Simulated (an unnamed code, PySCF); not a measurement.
Dissociation curve of Si2, singlet (an excited spin state: the ground state is a triplet).

Levels of theory: UKS-PBE0 = unrestricted PBE0/cc-pVDZ (unnamed code); RKS-LDA (SVWN5)/6-31G* = restricted LDA (SVWN5)/6-31G*, spherical d in PySCF 2.14.0; FCI = full CI/cc-pVDZ, frozen core (unnamed code).

Energies relative to the lowest point of each curve between 2.23 and 2.81 Å, where full CI is lowest, in eV:

```csv
R / Å,UKS-PBE0,RKS-LDA (SVWN5)/6-31G*
2.23,0.012,0.205
2.31,0.000,0.000
2.40,0.075,0.036
2.53,0.298,0.200
2.64,0.553,0.403
2.81,1.009,0.779
3.00,1.510,1.231
3.24,2.017,1.790
3.56,2.457,2.456
3.95,2.740,3.111
```

Estimate the FCI values at these points.

2.23: 0.068; 2.31: 0.000; 2.40: 0.013; 2.53: 0.143; 2.64: 0.316; 2.81: 0.631; 3.00: 0.990; 3.24: 1.384; 3.56: 1.755; 3.95: 2.002 (eV).

The scan ran from 1.59 to 7.59 Å; beyond the distances shown full CI changes its symmetry label. The unrestricted solution behind UKS-PBE0 changes between 3.24 and 3.56 Å, which can leave a kink. The unrestricted determinant behind UKS-PBE0 is spin-contaminated at 2.23 to 3.95 Å (<S²> up to 1.9, against 0.00 for a pure singlet). The restricted form behind RKS-LDA (SVWN5)/6-31G* keeps the bonding electrons paired and can't separate into open-shell fragments. At 2.23 Å and shorter it jumps between different solutions, so its value at 2.23 Å lies above the smooth curve through the other points.
